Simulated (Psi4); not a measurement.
# C2H2 (acetylene): PBE/def2-QZVPPD (density fitting, sweep point 7)

What is the vertical singlet–triplet gap of C2H2 (acetylene) at PBE/def2-QZVPPD (density fitting, sweep point 7)? The job is set up through a Python script.

Program for the calculation: Psi4 1.11.

### Step 1. The system as given

C2H2: 4 atoms, total charge 0, spin state singlet. SMILES: `C#C`. The coordinates come from a PBE0-D4/def2-TZVP relaxation.

Bond lengths: C1–C2 1.197 Å, C1–H3 1.065 Å, C2–H4 1.065 Å. Angles: C1–C2–H4 180.0°, C2–C1–H3 180.0°.

### Step 2. A single-point energy at PBE/def2-QZVPPD (density fitting, sweep point 7)

File job.py:

```python
import psi4

psi4.set_memory(1600000000)
psi4.set_num_threads(1)
psi4.core.set_output_file('psi4.out', False)

m = psi4.geometry("""
C      0.155500    -0.542100     0.200400
C     -0.155500     0.542100    -0.200400
H      0.432200    -1.506500     0.556900
H     -0.432200     1.506500    -0.556900
symmetry c1
""")

psi4.set_options({
    'puream': True,
    'scf_type': 'df',
    'dft_radial_points': 99,
    'dft_spherical_points': 590,
})

e = psi4.energy('pbe/def2-QZVPPD')
print(f'total energy {e:.8f} hartree = {e * 27.211386:.5f} eV')
for k, v in sorted(psi4.core.scalar_variables().items()):
    print(f'{k:45s} {v:18.10f}')
```

The run is started by

```sh
$ python job.py
```

psi4.out:

```text
[...]
  Running in c1 symmetry.
[...]
  Nuclear repulsion =   24.845404811350292
[...]
  Multiplicity = 1
[...]
  Nalpha       = 7
  Nbeta        = 7
[...]
    Number of basis functions: 192
[...]
   @DF-RKS iter   1:   -76.95271963632545   -2.85012e-01   4.01626e-03 DIIS/ADIIS
[...]
   @DF-RKS iter   6:   -77.25753716648902   -7.41609e-07   8.63099e-07 DIIS
[...]
    Orbital Energies [Eh]
    ---------------------
    Doubly Occupied:
       1A     -9.894603     2A     -9.892315     3A     -0.684332
       4A     -0.515345     5A     -0.447870     6A     -0.265004
       7A     -0.265004
[...]
  @DF-RKS Final Energy:   -77.25753716648902
   => Energetics <=
    Nuclear Repulsion Energy =             24.8454048113502921
    One-Electron Energy =                -152.1174401174430386
    Two-Electron Energy =                  61.4064182079150953
    DFT Exchange-Correlation Energy =     -11.3919200683113697
    Empirical Dispersion Energy =           0.0000000000000000
    VV10 Nonlocal Energy =                  0.0000000000000000
    Total Energy =                        -77.2575371664890156
[...]
 Multipole Moments:
 ------------------------------------------------------------------------------------
     Multipole            Electronic (a.u.)      Nuclear  (a.u.)        Total (a.u.)
 ------------------------------------------------------------------------------------
 L = 1.  Multiply by 2.5417464519 to convert [e a0] to [Debye]
 Dipole X            :          0.0000000            0.0000000            0.0000000
 Dipole Y            :          0.0000000            0.0000000            0.0000000
 Dipole Z            :         -0.0000000            0.0000000           -0.0000000
 Magnitude           :                                                    0.0000000
[...]
```

Standard output:

```text
total energy -77.25753717 hartree = -2102.28467 eV
CURRENT ENERGY                                    -77.2575371665
CURRENT REFERENCE ENERGY                          -77.2575371665
DD SOLVATION ENERGY                                 0.0000000000
DFT FUNCTIONAL TOTAL ENERGY                       -77.2575371665
DFT TOTAL ENERGY                                  -77.2575371665
DFT VV10 ENERGY                                     0.0000000000
DFT XC ENERGY                                     -11.3919200683
GRID ELECTRONS ALPHA                                7.0000000055
GRID ELECTRONS BETA                                 7.0000000055
GRID ELECTRONS TOTAL                               14.0000000110
NUCLEAR REPULSION ENERGY                           24.8454048114
ONE-ELECTRON ENERGY                              -152.1174401174
PCM POLARIZATION ENERGY                             0.0000000000
PE ENERGY                                           0.0000000000
SCF ITERATION ENERGY                              -77.2575371665
SCF ITERATIONS                                      6.0000000000
SCF TOTAL ENERGY                                  -77.2575371665
TWO-ELECTRON ENERGY                                61.4064182079
XC GRID RADIAL POINTS                              99.0000000000
XC GRID SPHERICAL POINTS                          590.0000000000
XC GRID TOTAL POINTS                           227036.0000000000
```

Run time: 13 s. Hardware: 1 thread of Intel Xeon Platinum 8488C (Sapphire Rapids), shared host; peak memory 0.82 GiB.

### Step 3. The triplet

File calc.py:

```python
import psi4

psi4.set_memory('1600 MB')
psi4.set_num_threads(1)
psi4.core.set_output_file('c2h2.out', False)

geom = psi4.geometry("""
0 3
C      0.155500    -0.542100     0.200400
C     -0.155500     0.542100    -0.200400
H      0.432200    -1.506500     0.556900
H     -0.432200     1.506500    -0.556900
symmetry c1
""")

psi4.set_options({
    'reference': 'uks',
    'puream': True,
    'scf_type': 'df',
    'dft_radial_points': 99,
    'dft_spherical_points': 590,
    'maxiter': 150,
})

result = psi4.energy('pbe/def2-QZVPPD', molecule=geom)
print(f'total energy {result:.8f} hartree = {result * 27.211386:.5f} eV')
```

The run is started by

```sh
$ python calc.py
```

c2h2.out:

```text
[...]
  Running in c1 symmetry.
[...]
  Nuclear repulsion =   24.845404811350292
[...]
  Multiplicity = 3
[...]
  Nalpha       = 8
  Nbeta        = 6
[...]
    Number of basis functions: 192
[...]
   @DF-UKS iter   1:   -76.77480219254299   -1.07094e-01   3.76124e-03 DIIS/ADIIS
[...]
   @DF-UKS iter   7:   -77.04652727527427   -1.13811e-07   4.58809e-07 DIIS
[...]
   @S^2 Observed:                2.006016305E+00
[...]
    Orbital Energies [Eh]
    ---------------------
    Alpha Occupied:
       1A     -9.924690     2A     -9.922367     3A     -0.745288
       4A     -0.531300     5A     -0.465833     6A     -0.340276
       7A     -0.300696     8A     -0.068781
    Alpha Virtual:
       9A     -0.033239    10A     -0.006009    11A      0.002903
      12A      0.054777    13A      0.074161    14A      0.087723
      15A      0.095127    16A      0.132728    17A      0.134021
      18A      0.135103    19A      0.150942    20A      0.153391
      21A      0.177727    22A      0.192480    23A      0.200196
      24A      0.223238    25A      0.226284    26A      0.248327
[...]
  @DF-UKS Final Energy:   -77.04652727527427
   => Energetics <=
    Nuclear Repulsion Energy =             24.8454048113502921
    One-Electron Energy =                -151.5452303126942297
    Two-Electron Energy =                  61.0786358178365063
    DFT Exchange-Correlation Energy =     -11.4253375917668425
    Empirical Dispersion Energy =           0.0000000000000000
    VV10 Nonlocal Energy =                  0.0000000000000000
    Total Energy =                        -77.0465272752742720
[...]
 Multipole Moments:
 ------------------------------------------------------------------------------------
     Multipole            Electronic (a.u.)      Nuclear  (a.u.)        Total (a.u.)
 ------------------------------------------------------------------------------------
 L = 1.  Multiply by 2.5417464519 to convert [e a0] to [Debye]
 Dipole X            :         -0.0000000            0.0000000           -0.0000000
 Dipole Y            :         -0.0000000            0.0000000           -0.0000000
 Dipole Z            :          0.0000000            0.0000000            0.0000000
 Magnitude           :                                                    0.0000000
[...]
```

The script printed:

```text
total energy -77.04652728 hartree = -2096.54279 eV
```

It took 22 s on 1 thread of Intel Xeon Platinum 8488C (Sapphire Rapids), shared host; peak memory 0.83 GiB.

### Step 4. Summary of results

At PBE/def2-QZVPPD (density fitting, sweep point 7):

| quantity | value |
| --- | --- |
| singlet: total energy | -77.25754 Eh |
| singlet: dipole moment | 0.00 D |
| singlet: HOMO energy | -7.21 eV |
| singlet: LUMO energy | -0.33 eV |
| singlet: HOMO–LUMO gap | 6.88 eV |
| triplet: total energy | -77.04653 Eh |
| triplet: dipole moment | 0.00 D |
| triplet: HOMO energy (highest over α and β) | -1.87 eV |
| triplet: ⟨S²⟩ | 2.006 |
| vertical energy of the triplet above the singlet | 5.742 eV |

In words: At this shape the triplet lies 5.74 eV (132 kcal/mol) above the singlet.
